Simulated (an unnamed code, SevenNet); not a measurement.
Polycrystal shear modulus (GPa) of solids drawn from the class of carbides, at two levels: the machine-learned potential SevenNet-l3i5 (trained on PBE and PBE+U data), and PBE in the unnamed code (plane waves, PAW).

```csv
solid,SevenNet-l3i5,PBE,shift (%)
hexagonal WC,180,283,+57
rock-salt HfC,173,181,+4.6
rock-salt ZrC,149,162,+8.7
antifluorite Mg2C (high-pressure phase),81.1,78.5,-3.2
rock-salt NbC,166,203,+22
rock-salt TaC,155,219,+41
rock-salt TiC,167,179,+7.2
antifluorite Be2C,154,230,+49
```

The shifts run from -3.2 % to +57 %, with a median of +15.5 %.

Of 8 rows, PBE is the larger in 7 and the smaller in 1.

Database compounds that came out metallic weren't drawn.

The unnamed code's runs of these crystals have no spin polarisation.

Spin–orbit coupling is left out, also for the solids with elements from indium on (hexagonal WC, rock-salt HfC, rock-salt TaC); its size isn't shown.

Each level is taken at its own relaxed cell. The unnamed code's density-functional and Hartree–Fock values are scalar-relativistic unless marked +SOC, with PAW data made under PBE.

The unnamed code is a program for electronic structure.
